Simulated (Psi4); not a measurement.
# S2F2 (Thio-thionyl fluoride), step by step

Aim: a geometry optimisation (singlet S2F2, HF/def2-SVP), then a single-point energy (doublet [S2F2]+, UHF/def2-SVP), then a structure relaxation (doublet [S2F2]+, UHF/def2-SVP), then the energy (singlet S2F2, HF/def2-SVP) of F2S2. 

Program for the calculation: Psi4 1.11.

## (1) Starting point

S2F2 has 4 atoms, charge 0, and is taken as a singlet. As SMILES, `FS(F)=S`. The shape is that of a PBE0-D4/def2-TZVP optimisation. The run starts from this shape.

Bond lengths: F1–S2 1.606 Å, S2–F3 1.606 Å, S2–S4 1.859 Å. Angles: F1–S2–F3 92.0°, F1–S2–S4 107.9°, F3–S2–S4 107.9°.

## (2) A structure relaxation at HF/def2-SVP (density fitting) (run 1)

f2s2.inp reads:

```
memory 1.6 GB

molecule system {
  F      0.734930     0.336790     1.199050
  S     -0.480890    -0.090070     0.240730
  F      0.313460    -1.382440    -0.286190
  S     -0.567510     1.135710    -1.153590
}

set basis def2-SVP
set reference rhf

result, w = opt("hf", return_wfn=True)
```

Run with:

```
$ psi4 -n 1 f2s2.inp f2s2.out
```

f2s2.out:

```text
Psi4 1.11 release

gradient() will perform analytic gradient computation.

   => Loading Basis Set <=

    Name: DEF2-SVP
    Role: ORBITAL
    Keyword: BASIS

         ---------------------------------------------------------
                                   SCF
                              RHF Reference
                        1 Threads,   1525 MiB Core
         ---------------------------------------------------------

  ==> Geometry <==

    Molecular point group: c1
    Full point group: C1

    Geometry (in Angstrom), charge = 0, multiplicity = 1:

       Center              X                  Y                   Z               Mass
    ------------   -----------------  -----------------  -----------------  -----------------
         F            0.868358065016     0.203716917867     1.315226499583    18.998403162730
         S           -0.347461934984    -0.223143082133     0.356906499583    31.972071174400
         F            0.446888065016    -1.515513082133    -0.170013500417    18.998403162730
         S           -0.434081934984     1.002636917867    -1.037413500417    31.972071174400

  Running in c1 symmetry.

  Rotational constants: A =      0.27162  B =      0.13239  C =      0.10112 [cm^-1]
  Rotational constants: A =   8142.81992  B =   3968.85594  C =   3031.47676 [MHz]
  Nuclear repulsion =  240.671041710624763

  Charge       = 0
  Multiplicity = 1
  Electrons    = 50
  Nalpha       = 25
  Nbeta        = 25

  ==> Algorithm <==

  SCF Algorithm Type is DF.
  DIIS enabled.
  MOM disabled.
  Fractional occupation disabled.
  Guess Type is SAD.
  Energy threshold   = 1.00e-08
  Density threshold  = 1.00e-08
  Integral threshold = 1.00e-12

  ==> Primary Basis <==

  Basis Set: DEF2-SVP
    Blend: DEF2-SVP
    Number of shells: 28
    Number of basis functions: 64
    Number of Cartesian functions: 68
    Spherical Harmonics?: true
    Max angular momentum: 2

   => Loading Basis Set <=

    Name: (DEF2-SVP AUX)
    Role: JKFIT
    Keyword: DF_BASIS_SCF

  ==> Integral Setup <==

  DFHelper Memory: AOs need 0.014 GiB; user supplied 1.118 GiB.
  SCF_SUBTYPE=INCORE selected. In-core MEM_DF algorithm will be used.
  Using in-core AOs.

  ==> MemDFJK: Density-Fitted J/K Matrices <==

    J tasked:                   Yes
    K tasked:                   Yes
    wK tasked:                   No
    Memory [MiB]:              1144
    Algorithm:                 Core
    Schwarz Cutoff:           1E-12
    Mask sparsity (%):       1.6602
    Fitting Condition:        1E-10

   => Auxiliary Basis Set <=

  Basis Set: (DEF2-SVP AUX)
    Blend: DEF2-UNIVERSAL-JKFIT
    Number of shells: 126
    Number of basis functions: 410
    Number of Cartesian functions: 496
    Spherical Harmonics?: true
    Max angular momentum: 4

  Minimum eigenvalue in the overlap matrix is 1.2291438317E-02.
  Reciprocal condition number of the overlap matrix is 3.5736177487E-03.
    Using symmetric orthogonalization.

  ==> Pre-Iterations <==

  SCF Guess: Superposition of Atomic Densities via on-the-fly atomic UHF (no occupation information).

   -------------------------
    Irrep   Nso     Nmo
   -------------------------
     A         64      64
   -------------------------
    Total      64      64
   -------------------------

  ==> Iterations <==

                           Total Energy        Delta E     RMS |[F,P]|

   @DF-RHF iter SAD:  -993.29454537306401   -9.93295e+02   0.00000e+00
   @DF-RHF iter   1:  -993.30624415947875   -1.16988e-02   7.79714e-03 ADIIS/DIIS
   @DF-RHF iter   2:  -993.37536006739481   -6.91159e-02   5.03764e-03 ADIIS/DIIS
   @DF-RHF iter   3:  -993.42303260667927   -4.76725e-02   5.80155e-04 ADIIS/DIIS
   @DF-RHF iter   4:  -993.42425515954415   -1.22255e-03   1.41976e-04 ADIIS/DIIS
   @DF-RHF iter   5:  -993.42440995269635   -1.54793e-04   6.35129e-05 DIIS
   @DF-RHF iter   6:  -993.42443624613043   -2.62934e-05   2.48483e-05 DIIS
   @DF-RHF iter   7:  -993.42444065324833   -4.40712e-06   6.60806e-06 DIIS
   @DF-RHF iter   8:  -993.42444091248899   -2.59241e-07   1.50566e-06 DIIS
   @DF-RHF iter   9:  -993.42444093084009   -1.83511e-08   4.74379e-07 DIIS
   @DF-RHF iter  10:  -993.42444093306847   -2.22838e-09   1.55726e-07 DIIS
   @DF-RHF iter  11:  -993.42444093334859   -2.80124e-10   4.65047e-08 DIIS
   @DF-RHF iter  12:  -993.42444093337372   -2.51248e-11   1.51689e-08 DIIS
   @DF-RHF iter  13:  -993.42444093337622   -2.50111e-12   3.85398e-09 DIIS
  Energy and wave function converged.

  ==> Post-Iterations <==

    Orbital Energies [Eh]
    ---------------------

    Doubly Occupied:

       1A    -92.190671     2A    -91.937402     3A    -26.348831
       4A    -26.348775     5A     -9.205203     6A     -8.977775
       7A     -6.891568     8A     -6.891444     9A     -6.887670
[... 4 lines of this table left out ...]
      22A     -0.650155    23A     -0.521579    24A     -0.421723
      25A     -0.397857

    Virtual:

      26A      0.064032    27A      0.142625    28A      0.180118
      29A      0.437719    30A      0.548656    31A      0.637361
      32A      0.647675    33A      0.703861    34A      0.767176
[... 9 lines of this table left out ...]
      62A      3.528379    63A      3.742278    64A      3.886118

    Final Occupation by Irrep:
              A
    DOCC [    25 ]
    NA   [    25 ]
    NB   [    25 ]

  @DF-RHF Final Energy:  -993.42444093337622

   => Energetics <=

    Nuclear Repulsion Energy =            240.6710417106247633
    One-Electron Energy =               -1854.7706039541089922
    Two-Electron Energy =                 620.6751213101081248
    Total Energy =                       -993.4244409333762178

Computation Completed

[... 12 lines left out ...]
 Dipole Y            :         -1.3446797            1.2580585           -0.0866212
[... 104 lines left out ...]
	Measures of convergence in internal coordinates in au.
[... 105 lines left out ...]
                           Total Energy        Delta E     RMS |[F,P]|
[... 3 lines left out ...]
   @DF-RHF iter   2:  -993.42496208028160   -3.20299e-05   6.07857e-05 DIIS
[... 2 lines left out ...]
   @DF-RHF iter   5:  -993.42497168457510   -1.79373e-07   1.35769e-06 DIIS
[... 2 lines left out ...]
   @DF-RHF iter   8:  -993.42497169702301   -1.73827e-10   6.50374e-08 DIIS
[... 2 lines left out ...]
  Energy and wave function converged.
[... 13 lines left out ...]
    Nuclear Repulsion Energy =            241.7010355031653717
[... 2 lines left out ...]
    Total Energy =                       -993.4249716970680311
[... 16 lines left out ...]
 Dipole Z            :          1.3966474           -1.0996837            0.2969637
[... 87 lines left out ...]
	   Step    Total Energy     Delta E     Max Force     RMS Force      Max Disp      RMS Disp
[... 71 lines left out ...]
   @DF-RHF iter   0:  -993.43411258588378   -9.93434e+02   7.71361e-04
[... 2 lines left out ...]
   @DF-RHF iter   3:  -993.42507804090155   -1.06862e-05   1.80399e-05 DIIS
[... 2 lines left out ...]
   @DF-RHF iter   6:  -993.42508012740154   -1.70697e-08   6.87171e-07 DIIS
[... 2 lines left out ...]
   @DF-RHF iter   9:  -993.42508013132306   -1.15733e-10   2.04177e-08 DIIS
[... 5 lines left out ...]
    Final Occupation by Irrep:
[... 10 lines left out ...]
    One-Electron Energy =               -1857.5197110392014110
[... 16 lines left out ...]
 Dipole X            :          0.7358474           -1.2485856           -0.5127382
[... 82 lines left out ...]
	                                 ==> Convergence Check <==
[... 8 lines left out ...]
	  Convergence Criteria     1.00e-06 *    3.00e-04 *             o    1.20e-03 *             o
[... 70 lines left out ...]
   @DF-RHF iter   1:  -993.42508845512816   -2.84357e-03   2.46498e-05 DIIS
[... 2 lines left out ...]
   @DF-RHF iter   4:  -993.42509039576237   -9.61429e-08   1.13455e-06 DIIS
[... 2 lines left out ...]
   @DF-RHF iter   7:  -993.42509040331390   -4.54747e-11   3.08303e-08 DIIS
[... 2 lines left out ...]
  Energy and wave function converged.
[... 13 lines left out ...]
    Nuclear Repulsion Energy =            241.9397998264325906
[... 2 lines left out ...]
    Total Energy =                       -993.4250904033258394
[... 16 lines left out ...]
 Dipole Z            :          1.4255742           -1.0968254            0.3287487
[... 87 lines left out ...]
	   Step    Total Energy     Delta E     Max Force     RMS Force      Max Disp      RMS Disp
[... 71 lines left out ...]
   @DF-RHF iter   0:  -993.42465974027118   -9.93425e+02   3.19202e-05
[... 2 lines left out ...]
   @DF-RHF iter   3:  -993.42509087299356   -1.00749e-08   7.10547e-07 DIIS
[... 2 lines left out ...]
   @DF-RHF iter   6:  -993.42509087644294   -7.34417e-11   2.56615e-08 DIIS
[... 2 lines left out ...]
  Energy and wave function converged.
[... 1 line left out ...]
  ==> Post-Iterations <==

    Orbital Energies [Eh]
    ---------------------

    Doubly Occupied:

       1A    -92.190298     2A    -91.932610     3A    -26.354929
       4A    -26.354877     5A     -9.205062     6A     -8.972623
       7A     -6.891653     8A     -6.891380     9A     -6.887495
[... 4 lines of this table left out ...]
      22A     -0.650853    23A     -0.516766    24A     -0.416664
      25A     -0.393804

    Virtual:

      26A      0.070039    27A      0.153146    28A      0.180586
      29A      0.440148    30A      0.551517    31A      0.642411
      32A      0.653209    33A      0.709902    34A      0.772858
[... 9 lines of this table left out ...]
      62A      3.534218    63A      3.766660    64A      3.914544

    Final Occupation by Irrep:
              A
    DOCC [    25 ]
    NA   [    25 ]
    NB   [    25 ]

  @DF-RHF Final Energy:  -993.42509087644873

   => Energetics <=

    Nuclear Repulsion Energy =            241.9058761444425159
    One-Electron Energy =               -1857.1478403613250521
    Two-Electron Energy =                 621.8168733404337445
    Total Energy =                       -993.4250908764487349

Computation Completed

Properties will be evaluated at   0.000000,   0.000000,   0.000000 [a0]

Properties computed using the SCF density matrix

 Multipole Moments:

 ------------------------------------------------------------------------------------
     Multipole            Electronic (a.u.)      Nuclear  (a.u.)        Total (a.u.)
 ------------------------------------------------------------------------------------

 L = 1.  Multiply by 2.5417464519 to convert [e a0] to [Debye]
 Dipole X            :          0.7298745           -1.2518196           -0.5219451
 Dipole Y            :         -1.4118432            1.2544030           -0.1574401
 Dipole Z            :          1.4271464           -1.0967880            0.3303584
 Magnitude           :                                                    0.6374565

 ------------------------------------------------------------------------------------

	total time  =          1 seconds =       0.02 minutes

         ------------------------------------------------------------
                                   SCF GRAD
         ------------------------------------------------------------

  ==> Geometry <==

    Molecular point group: c1
    Full point group: C1

    Geometry (in Angstrom), charge = 0, multiplicity = 1:

       Center              X                  Y                   Z               Mass
    ------------   -----------------  -----------------  -----------------  -----------------
         F            0.860407251383     0.193483860872     1.303953010940    18.998403162730
         S           -0.340006653078    -0.228730824787     0.361250957016    31.972071174400
         F            0.444883555107    -1.501468377938    -0.160316008851    18.998403162730
         S           -0.435621577294     1.005959708405    -1.040821470886    31.972071174400

  Nuclear repulsion =  241.905876144442516

   => Auxiliary Basis Set <=

  Basis Set: (DEF2-SVP AUX)
    Blend: DEF2-UNIVERSAL-JKFIT
    Number of shells: 126
    Number of basis functions: 410
    Number of Cartesian functions: 496
    Spherical Harmonics?: true
    Max angular momentum: 4

  -Total Gradient:
     Atom            X                  Y                   Z
    ------   -----------------  -----------------  -----------------
       1       -0.000017386547    -0.000010641783    -0.000010019584
       2        0.000029290375     0.000060297672    -0.000078175576
       3       -0.000011020644     0.000015489650     0.000012535345
       4       -0.000000883187    -0.000065145533     0.000075659806

	total time  =          1 seconds =       0.02 minutes

    			-----------------------------------------

    			 OPTKING 3.0: for geometry optimizations

    			        with contributions from

    			-----------------------------------------

	                            ===> Fragment 1 <==

	 Z (Atomic Numbers)          Masses                          Geom
	       9.000000            18.998403          1.62593406  0.36563151  2.46411407
	      16.000000            31.972071         -0.64251946 -0.43223862  0.68266537
	       9.000000            18.998403          0.84070808 -2.83736402 -0.30295335
	      16.000000            31.972071         -0.82320548  1.90098834 -1.96686753

	 - Coordinate -           - BOHR/RAD -       - ANG/DEG -
	 R(1,2)           =         2.992664           1.583650
	 R(2,3)           =         2.992664           1.583649
	 R(2,4)           =         3.535056           1.870671
[... 5 lines of this table left out ...]
	 O(4,2,1,3)       =         1.109996          63.598100

	        --- Internal Coordinate Step in ANG or DEG, aJ/ANG or AJ/DEG ---
	-------------------------------------------------------------------------------
	           Coordinate      Previous         Force          Change          New
	           ----------      --------        ------          ------        ------
	               R(1,2)       1.58365        0.00018        0.00002       1.58367
	               R(2,3)       1.58365        0.00018        0.00002       1.58367
	               R(2,4)       1.87067        0.00082        0.00015       1.87082
[... 5 lines of this table left out ...]
	           O(4,2,1,3)      63.59810        0.00000        0.00454      63.60264
	-------------------------------------------------------------------------------

	                                 ==> Convergence Check <==

	Measures of convergence in internal coordinates in au.

	Criteria marked as inactive (o), active & met (*), and active & unmet ( ).

	----------------------------------------------------------------------------------------------
	   Step    Total Energy     Delta E     Max Force     RMS Force      Max Disp      RMS Disp
	----------------------------------------------------------------------------------------------
	  Convergence Criteria     1.00e-06 *    3.00e-04 *             o    1.20e-03 *             o
	----------------------------------------------------------------------------------------------
	     5    -993.42509088   -4.73e-07 *    9.97e-05 *    3.51e-05 o    2.85e-04 *    1.07e-04 o  ~
	----------------------------------------------------------------------------------------------

Next Geometry in Ang
	Fragment 1 (Ang)

	    F   0.8604222570   0.1935033800   1.3039737744
	    S  -0.3400227544  -0.2287762000   0.3613080804
	    F   0.4448874138  -1.5014944377  -0.1603345946
	    S  -0.4356243402   1.0060116242  -1.0408807720

    Final optimized geometry and variables:
    Molecular point group: c1
    Full point group: C1

    Geometry (in Angstrom), charge = 0, multiplicity = 1:

    F            0.860407251383     0.193483860872     1.303953010940
    S           -0.340006653078    -0.228730824787     0.361250957016
    F            0.444883555107    -1.501468377938    -0.160316008851
    S           -0.435621577294     1.005959708405    -1.040821470886

    Psi4 run time: 0:00:10.17

[set-up sections that repeat, and orbital energies of the middle runs, are left out above]
```

The script printed:

```text
Optimizer: Optimization complete!
```

Run time: 12 s. Hardware: 1 thread of Intel Xeon Platinum 8259CL at 2.50GHz (Skylake/Cascade Lake), shared host; peak memory 0.24 GiB.

The path in brief:

```csv
step,energy from the first frame kept (eV),largest force (eV/Å)
0,0.0000,1.0358
1,-0.0144,0.5244
2,-0.0174,0.1305
3,-0.0177,0.0304
4,-0.0177,0.0053
```

After the run. Bond lengths: F1–S2 1.584 Å, S2–F3 1.584 Å, S2–S4 1.871 Å. Angles: F1–S2–F3 92.0°, F1–S2–S4 108.0°, F3–S2–S4 108.0°.

## (3) The doublet cation: the energy at UHF/def2-SVP (density fitting) (run 2)

calc.py reads:

```python
import psi4

psi4.set_memory(1600000000)
psi4.set_num_threads(1)
psi4.core.set_output_file('f2s2.out', False)

geom = psi4.geometry("""
1 2
F      1.37379121     0.61710329     2.24457323
S     -0.89466249    -0.18076742     0.46312274
F      0.58856465    -2.58589178    -0.52249605
S     -1.07534865     2.15246042    -2.18640935
units au
""")

psi4.set_options({
    'basis': 'def2-SVP',
    'reference': 'uhf',
})

result = psi4.energy("hf")
print('E =', round(result, 9))
for k, v in sorted(psi4.core.scalar_variables().items()):
    print(f'{k:45s} {v:18.10f}')
```

Run with:

```
$ python calc.py
```

f2s2.out, shortened:

```text
[...]
  Running in c1 symmetry.
[...]
  Nuclear repulsion =  241.905863761117104
[...]
  Multiplicity = 2
[...]
  Nalpha       = 25
  Nbeta        = 24
[...]
    Number of basis functions: 64
[...]
   @DF-UHF iter   1:  -992.86374487902481    4.91455e-01   9.21039e-03 ADIIS/DIIS
[...]
   @DF-UHF iter  13:  -993.07572541470938   -2.70064e-08   5.85018e-07 DIIS
[...]
   @S^2 Observed:                7.674035229E-01
[...]
    Orbital Energies [Eh]
    ---------------------
    Alpha Occupied:
       1A    -92.460525     2A    -92.285854     3A    -26.608997
       4A    -26.608944     5A     -9.477922     6A     -9.325604
       7A     -7.164188     8A     -7.162997     9A     -7.160286
      10A     -7.024401    11A     -7.008353    12A     -7.004301
      13A     -1.937381    14A     -1.871981    15A     -1.447953
      16A     -1.202726    17A     -1.045001    18A     -1.034629
      19A     -1.014733    20A     -0.962233    21A     -0.929081
      22A     -0.922167    23A     -0.809481    24A     -0.746493
      25A     -0.728783
    Alpha Virtual:
[...]
  @DF-UHF Final Energy:  -993.07572541470938
   => Energetics <=
    Nuclear Repulsion Energy =            241.9058637611171036
    One-Electron Energy =               -1843.1171492467981352
    Two-Electron Energy =                 608.1355600709715645
    Total Energy =                       -993.0757254147093818
  UHF NO Occupations:
  HONO-2 :   23  A 1.9964508
  HONO-1 :   24  A 1.9957650
  HONO-0 :   25  A 1.0000000
  LUNO+0 :   26  A 0.0042350
  LUNO+1 :   27  A 0.0035492
[...]
 Multipole Moments:
 ------------------------------------------------------------------------------------
     Multipole            Electronic (a.u.)      Nuclear  (a.u.)        Total (a.u.)
 ------------------------------------------------------------------------------------
 L = 1.  Multiply by 2.5417464519 to convert [e a0] to [Debye]
 Dipole X            :          0.2670161           -1.2518196           -0.9848035
 Dipole Y            :         -0.5532150            1.2544028            0.7011878
 Dipole Z            :          0.5645947           -1.0967883           -0.5321936
 Magnitude           :                                                    1.3208831
[...]
```

The script printed:

```text
E = -993.075725415
CURRENT ENERGY                                   -993.0757254147
CURRENT REFERENCE ENERGY                         -993.0757254147
DD SOLVATION ENERGY                                 0.0000000000
HF KINETIC ENERGY                                 993.0780465840
HF POTENTIAL ENERGY                             -1986.1537719987
HF TOTAL ENERGY                                  -993.0757254147
HF VIRIAL RATIO                                     1.9999976627
NUCLEAR REPULSION ENERGY                          241.9058637611
ONE-ELECTRON ENERGY                             -1843.1171492468
PCM POLARIZATION ENERGY                             0.0000000000
PE ENERGY                                           0.0000000000
SCF ITERATION ENERGY                             -993.0757254147
SCF ITERATIONS                                     13.0000000000
SCF TOTAL ENERGY                                 -993.0757254147
TWO-ELECTRON ENERGY                               608.1355600710
```

It took 2.9 s on 1 thread of Intel Xeon Platinum 8259CL at 2.50GHz (Skylake/Cascade Lake), shared host; peak memory 0.2 GiB.

(Part 1 of 2 ends here.)
